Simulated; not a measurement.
in.yaml

```yaml
crystal:
  periodic: [false, false, false]
  atoms:
    - {symbol: Al, position_ang: [0.000000, -0.168415, 2.283727]}
    - {symbol: Na, position_ang: [0.000000, 0.104865, -2.854052]}
    - {symbol: H, position_ang: [0.000000, 2.116467, 3.964037]}
basis:
  gaussian: {orbitals: cc-pVDZ}
magnetization: {spin_polarized: false, initial_magnetization: 1}
correlation: {method: fci, electrons: outside_noble_gas}
```

```sh
$ dft run in.yaml --threads 1 --pin off --events-out ev --progress --plain --max-ram 2393MiB
```

The program prints:

```
739 factors; integrals over basis functions are off by at most 1.1e-7 eV
mean field evaluation 1: about -10998.3042 eV, gradient 1.0e1 eV
mean field evaluation 2: about -10998.3071 eV, gradient 1.0e1 eV
mean field evaluation 4: about -10999.5238 eV, gradient 7.1e-1 eV
mean field evaluation 8: about -10999.5315 eV, gradient 9.5e-2 eV
mean field evaluation 16: about -10996.5076 eV, gradient 1.1e1 eV
mean field evaluation 32: about -10995.9860 eV, gradient 7.9e0 eV
mean field -10999.53172879 eV, -404.2253352828 hartree, gradient 4.5e-6 eV, S^2 0.750000; 3 other end points of the search recorded, 0 dependent functions left out
determinant -10999.53172879 eV, -404.2253352828 hartree, with singles and doubles -11001.83947269 eV, -404.3101433068 hartree
determinant -10998.36968456 eV, -404.1826309447 hartree, with singles and doubles -11000.86915642 eV, -404.2744848417 hartree
unrestricted determinant -10999.90500943 eV, -404.2390530930 hartree, S^2 1.4037
10 core orbitals not correlated: weight in the atoms' cores, before any rotation towards them, 1.000 or more for the frozen orbitals, at most 0.000 for the correlated occupied ones
reference -10999.53172879 eV, -404.2253352828 hartree; 3, 2 occupied and 28, 29 virtual orbitals, 739 factors
state -11001.94212130 eV, -404.3139155735 hartree
Total energy: -11001.94212130 eV, -404.3139155735 hartree
```

Natural occupations: 1.8958 1.7848 0.9968 0.1911 0.0450 0.0448 0.0099 0.0071 0.0066 0.0058 0.0045 0.0017 0.0014 0.0009 0.0008 0.0007 0.0007 0.0004 0.0004 0.0003 0.0003 0.0002 0.0001 0.0000.

Ran on 1 thread of Arm Neoverse N1, shared host: 34 s wall, 0.27 GiB peak host memory.
